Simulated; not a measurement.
Debugging a ladder of methods at one geometry of C₂H₃Cl₂, SMILES [CH2]C(Cl)Cl (Python API).

`methods_c2h3cl2.py`
```python
"""C2H3Cl2 at several levels of theory."""

import dft as az

BASIS_SET = "cc-pVDZ"


def main() -> None:
    geometry_ang = [
        ("C", (0.9487, -0.0873, 0.3169)),
        ("C", (-0.5476, 0.1029, 0.1309)),
        ("Cl", (-1.0864, -0.6821, -1.3746)),
        ("Cl", (-0.9278, 1.8399, 0.0599)),
        ("H", (1.5086, 0.3411, -0.5416)),
        ("H", (1.1909, -1.1663, 0.4185)),
        ("H", (-1.0863, -0.3483, 0.99)),
    ]
    c2h3cl2 = az.Crystal.molecule()
    for symbol, xyz in geometry_ang:
        c2h3cl2 = c2h3cl2.atom(symbol, xyz)

    setup = (
        c2h3cl2.calculation()
        .basis(gaussian=BASIS_SET)
        .spin("collinear", total=1)
    )

    methods = ["mp2", "ccsd", "ccsd_t"]
    batch = az.Session.batch([setup.correlation(m).input() for m in methods])
    reports = sorted(batch.execute().molecular_reports, key=lambda each: each["member"])
    print(f"Hartree-Fock reference {reports[0]['reference_energy_ev'] / 27.211386246:.6f} Ha")
    best = reports[-1]["free_energy_ev"] - reports[-1]["reference_energy_ev"]
    for method, each in zip(methods, reports):
        gained = each["free_energy_ev"] - each["reference_energy_ev"]
        print(f"{method:8s} total {each['free_energy_ev'] / 27.211386246:.6f} Ha  correlation {gained:9.4f} eV  ({100 * gained / best:.1f} % of the last)")


if __name__ == "__main__":
    main()
```

```console
$ python methods_c2h3cl2.py
Traceback (most recent call last):
  File "methods_c2h3cl2.py", line 39, in <module>
    main()
    ~~~~^^
  File "methods_c2h3cl2.py", line 30, in main
    reports = sorted(batch.execute().molecular_reports, key=lambda each: each["member"])
                     ^^^^^^^^^^^^^
AttributeError: 'dft.Session' object has no attribute 'execute'
```

Find the fault and give the corrected script.

The fault: a session has to be planned before it's executed. The change:

```diff
--- before
+++ after
@@ -29,3 +29,3 @@
     batch = az.Session.batch([setup.correlation(m).input() for m in methods])
-    reports = sorted(batch.execute().molecular_reports, key=lambda each: each["member"])
+    reports = sorted(batch.plan().execute().molecular_reports, key=lambda each: each["member"])
     print(f"Hartree-Fock reference {reports[0]['reference_energy_ev'] / 27.211386246:.6f} Ha")
```

The mended script runs so:

```console
$ python methods_c2h3cl2.py
Hartree-Fock reference -996.430763 Ha
mp2      total -996.957874 Ha  correlation  -14.3434 eV  (89.5 % of the last)
ccsd     total -997.004188 Ha  correlation  -15.6037 eV  (97.3 % of the last)
ccsd_t   total -997.020019 Ha  correlation  -16.0345 eV  (100.0 % of the last)
```

Notes:
- Total energies depend on the basis set; only differences at equal settings carry meaning.
- The geometry is a force-field or estimated start, not a minimum of this method, and the basis set is short of its limit. A lower total doesn't mark the better method: functionals have no common bound, and MP2 and coupled cluster aren't variational.
- Inner cores stay frozen, so this is valence correlation.
- For Al to Cl the sets with a tight d function, cc-pV(X+d)Z, are usual.

Of two timed runs behind this (inputs of 7 atoms; 1 unconverged or failed), the shorter lasted 0.3 s of wall time and the longer 13 s, on one thread of Intel Xeon 6975P-C (Granite Rapids). The hosts were shared, so the times are rough. The program was a development build.
